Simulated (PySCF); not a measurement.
# B2PLYP/def2-SVP run of C3H5NO (SMILES OC1C=NC1)

Aim: the vertical ionisation energy of C3H5NO at B2PLYP/def2-SVP, from 2 runs. Input form: a Python script.

The results are computed with PySCF 2.14.0.

**1. Starting point**

The species is C3H5NO (10 atoms), meant as a singlet with charge 0. SMILES: `OC1C=NC1`. The coordinates come from a GFN2-xTB relaxation. This is one conformer, not always the lowest.

Bond lengths: O1–C2 1.395 Å, C2–C3 1.503 Å, C3–N4 1.276 Å, C2–C5 1.559 Å, N4–C5 1.474 Å, O1–H6 0.964 Å, C2–H7 1.101 Å, C3–H8 1.075 Å, C5–H9 1.088 Å, C5–H10 1.089 Å. Some angles: O1–C2–C3 116.9°, O1–C2–C5 119.5°, C3–C2–C5 81.2°, C2–C3–N4 98.1°, C3–N4–C5 92.7°, C2–C5–N4 87.8°, O1–C2–H7 111.7°, C3–C2–H7 112.1°, C5–C2–H7 112.2°, C2–O1–H6 109.5°.

**2. The energy at B2PLYP/def2-SVP**

run.py

```python
# OC1C=NC1
from pyscf import gto, dft, mp

mol = gto.Mole()
mol.atom = [
    ('O', (-1.611360, 0.385990, -0.442750)),
    ('C', (-0.263450, 0.032680, -0.507750)),
    ('C', (0.117830, -1.305590, 0.060790)),
    ('N', (0.975000, -0.900240, 0.914590)),
    ('C', (0.710990, 0.517020, 0.609180)),
    ('H', (-1.714350, 1.309510, -0.697510)),
    ('H', (0.149660, 0.187180, -1.516460)),
    ('H', (-0.182250, -2.314730, -0.157190)),
    ('H', (0.221370, 1.019590, 1.440560)),
    ('H', (1.596570, 1.068590, 0.296540)),
]
mol.verbose = 4
mol.basis = 'def2-svp'
mol.max_memory = 1860
mol.build()

ks = dft.RKS(mol)
ks.xc = '0.53*HF + 0.47*B88, 0.73*LYP'
ks.grids.level = 6
ks.conv_tol = 1e-10
ks.kernel()
if not ks.converged:
    ks = ks.newton().run(ks.mo_coeff, ks.mo_occ)

pt = mp.MP2(ks, frozen=5).run()
etot = ks.e_tot + 0.27 * pt.e_corr
print('PT2 part  %.8f' % (0.27 * pt.e_corr))
print('E(%s) = %.9f' % ('B2PLYP', etot))
```

Run with:

```
$ OMP_NUM_THREADS=1 python run.py
```

The program printed:

```text
PySCF version 2.14.0

[... 84 lines left out ...]
converged SCF energy = -246.542616790383
[... 1 line left out ...]
******** <class 'pyscf.mp.mp2.RMP2'> ********
nocc = 14, nmo = 90
frozen orbitals 5
E(RMP2) = -247.452135908354  E_corr = -0.909519117971141
E(SCS-RMP2) = -247.434625730007  E_corr = -0.892008939624475
E_corr(same-spin) = -0.23009307916257
E_corr(oppo-spin) = -0.679426038808571
PT2 part  -0.24557016
E(B2PLYP) = -246.788186952
```

Run time: 39 s. Hardware: 1 thread of Arm Neoverse V1, shared host; peak memory 0.49 GiB.

**3. The doublet cation**

calc.py

```python
from pyscf import gto, dft, mp

mol = gto.M(
    atom='''
O   -1.611360   0.385990  -0.442750
C   -0.263450   0.032680  -0.507750
C    0.117830  -1.305590   0.060790
N    0.975000  -0.900240   0.914590
C    0.710990   0.517020   0.609180
H   -1.714350   1.309510  -0.697510
H    0.149660   0.187180  -1.516460
H   -0.182250  -2.314730  -0.157190
H    0.221370   1.019590   1.440560
H    1.596570   1.068590   0.296540
''',
    spin=1,
    charge=1,
    max_memory=1860,
    verbose=4,
    basis='def2-svp',
)

mf = dft.UKS(mol)
mf.xc = '0.53*HF + 0.47*B88, 0.73*LYP'
mf.conv_tol = 1e-10
mf.grids.level = 6
mf.kernel()
if not mf.converged:
    mf = mf.newton().run(mf.mo_coeff, mf.mo_occ)

pt = mp.MP2(mf, frozen=5).run()
etot = mf.e_tot + 0.27 * pt.e_corr
print('PT2 part  %.8f' % (0.27 * pt.e_corr))
print(f'total energy: {etot:.8f} hartree')
```

Run with:

```
$ OMP_NUM_THREADS=1 python calc.py
```

The program printed:

```text
PySCF version 2.14.0

[... 61 lines left out ...]
WARN: HOMO -0.280117556784582 >= LUMO -0.280117556784581
[... 90 lines left out ...]
converged SCF energy = -246.1994445095  <S^2> = 0.77657186  2S+1 = 2.0263976
[... 1 line left out ...]
******** <class 'pyscf.mp.ump2.UMP2'> ********
nocc = (np.int64(14), np.int64(13)), nmo = (90, 90)
frozen orbitals 5
E(UMP2) = -247.089789243585  E_corr = -0.89034473408491
E(SCS-UMP2) = -247.069009213467  E_corr = -0.869564703966889
E_corr(same-spin) = -0.229441127232696
E_corr(oppo-spin) = -0.660903606852214
PT2 part  -0.24039308
total energy: -246.43983759 hartree
```

Wall time 2 min (1 thread of Arm Neoverse V1, shared host); peak memory 0.51 GiB.

**4. What came out**

Level: B2PLYP/def2-SVP, 5 core orbitals frozen.

| quantity | value |
| --- | --- |
| singlet C3H5NO: total energy | -246.78819 Eh |
| singlet C3H5NO: dipole moment (SCF part) | 2.80 D |
| singlet C3H5NO: HOMO energy (SCF part's orbitals) | -8.57 eV |
| singlet C3H5NO: LUMO energy (SCF part's orbitals) | 1.36 eV |
| singlet C3H5NO: HOMO–LUMO gap (SCF part's orbitals) | 9.93 eV |
| doublet cation: total energy | -246.43984 Eh |
| doublet cation: HOMO energy (SCF part's orbitals) (highest over α and β) | -15.66 eV |
| doublet cation: LUMO energy (SCF part's orbitals) (lowest over α and β) | -10.04 eV |
| doublet cation: ⟨S²⟩ | 0.777 |
| vertical ionisation energy (to the doublet cation) | 9.479 eV |

**Reading.** Removing an electron at fixed nuclei costs 9.48 eV (219 kcal/mol). −ε(HOMO) before ionisation, 8.57 eV, is 0.91 eV below this ionisation energy.
